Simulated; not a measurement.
`FC1(Cl)CO1` + CH₃OH → `COC1(F)CO1` + HCl  (substitution at a C–Cl bond)

Program: an electronic-structure code. Geometries: PBE0-D4/def2-TZVP. ΔE: electronic, gas phase. CCSD(T)/CBS adds triple-zeta CCSD(T) − MP2 to the extrapolated MP2 energy (def2 sets, frozen cores). This one scheme is used for every species. DFT in def2-TZVPP. B3LYP here is the variant with VWN-RPA as its local correlation; programs differ in this. Each species was taken in one conformer, which may not be the lowest.

```
          level  ΔE (eV)
         PBE-D4    -0.33
       B3LYP-D4    -0.41
        ωB97M-V    -0.43
         B2PLYP    -0.40
  HF/def2-TZVPP    -0.55
 MP2/def2-TZVPP    -0.41
CCSD/def2-TZVPP    -0.48
   HF/CBS(def2)    -0.54
```

Problem. What does CCSD(T)/CBS give? (Estimate.)

Solution. The calculation gave: -0.41 eV. The listed levels differ from it by 0.08, 0.00, -0.02, 0.01, -0.14, 0.00, -0.07, -0.13 eV.

Largest T1 diagnostic among the species: 0.012.

From PBE to PBE0 (25 % exact exchange), in def2-TZVPP and without D4, ΔE moves by −0.06 eV. In def2-TZVPP, CCSD(T) changes the Hartree–Fock value by +0.09 eV (the triples alone add +0.02 eV) and MP2 changes it by +0.14 eV.

CCSD(T)/CBS has its own doubt, a few kJ/mol and more with outer-core shells, so smaller differences from it don't rank the levels.

Wall times of runs on species here (2 to 11 atoms): PBE-D4/def2-TZVPP single point (4 runs), 0.25 to 2.8 s each; CCSD(T)/def2-TZVPP single point (4 runs), 0.25 s to 4.1 min each. They ran on 2 to 4 threads of Arm Neoverse V1 or Arm Neoverse V2 (where recorded). Some hosts were shared, so the times are rough. The program was a development build.
